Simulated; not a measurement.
in.yaml

```yaml
crystal:
  periodic: [false, false, false]
  atoms:
    - {symbol: Al, position_ang: [0.000000, 0.016173, 0.919434]}
    - {symbol: C, position_ang: [0.000000, 0.565027, -0.875065]}
    - {symbol: B, position_ang: [0.000000, -0.810360, -1.194541]}
    - {symbol: H, position_ang: [0.000000, 1.525932, -1.372524]}
basis:
  gaussian: {orbitals: 6-31G, point_charges: [{charge: -0.50, position_ang: [3.073, -0.901, -0.175]}]}
magnetization: {spin_polarized: true, initial_magnetization: 5}
hamiltonian: {xc: {name: PBE0}}
correlation: {method: bccd, electrons: all}
```

```sh
$ dft run in.yaml --threads 1 --pin off --events-out ev --progress --plain --max-ram 2393MiB
```

The program prints:

```
423 factors; integrals over basis functions are off by at most 2.4e-4 eV
mean field evaluation 1: about -8305.3875 eV, gradient 2.5e1 eV
mean field evaluation 2: about -8305.4912 eV, gradient 2.5e1 eV
mean field evaluation 4: about -8309.9665 eV, gradient 3.4e0 eV
mean field evaluation 8: about -8310.5643 eV, gradient 6.8e-1 eV
mean field evaluation 16: about -8310.5981 eV, gradient 9.8e-3 eV
mean field evaluation 32: about -8310.5319 eV, gradient 2.3e0 eV
mean field evaluation 64: about -8310.5977 eV, gradient 1.5e-1 eV
mean field -8310.59812018 eV, -305.4088477908 hartree, gradient 7.4e-6 eV, S^2 8.752472; 6 other end points of the search recorded, 0 dependent functions left out
reference -8292.09075887 eV, -304.7287148076 hartree; 15, 10 occupied and 18, 23 virtual orbitals, 423 factors
second order -3.25183154 eV of doubles, -0.18002013 eV of singles
cycle   1  -3.71826812 eV  change   -2.9e-1 eV  update   5.8e-2
cycle   2  -3.86881097 eV  change   -1.5e-1 eV  update   2.3e-2
cycle   3  -3.90717191 eV  change   -3.8e-2 eV  update   1.1e-2
cycle   4  -3.90908450 eV  change   -1.9e-3 eV  update   5.0e-3
cycle   5  -3.91015026 eV  change   -1.1e-3 eV  update   2.5e-3
cycle   6  -3.91002091 eV  change    1.3e-4 eV  update   1.4e-3
cycle   7  -3.91007469 eV  change   -5.4e-5 eV  update   8.5e-4
cycle   8  -3.91011236 eV  change   -3.8e-5 eV  update   5.6e-4
cycle   9  -3.91012048 eV  change   -8.1e-6 eV  update   3.6e-4
cycle  10  -3.91016202 eV  change   -4.2e-5 eV  update   2.1e-4
cycle  11  -3.91018176 eV  change   -2.0e-5 eV  update   1.0e-4
cycle  12  -3.91019586 eV  change   -1.4e-5 eV  update   4.3e-5
cycle  13  -3.91018275 eV  change    1.3e-5 eV  update   1.9e-5
Total energy: -8296.00094162 eV, -304.8724113731 hartree
```

Ran on 1 thread of Intel Xeon, shared host: 3.5 s wall, 0.14 GiB peak host memory.
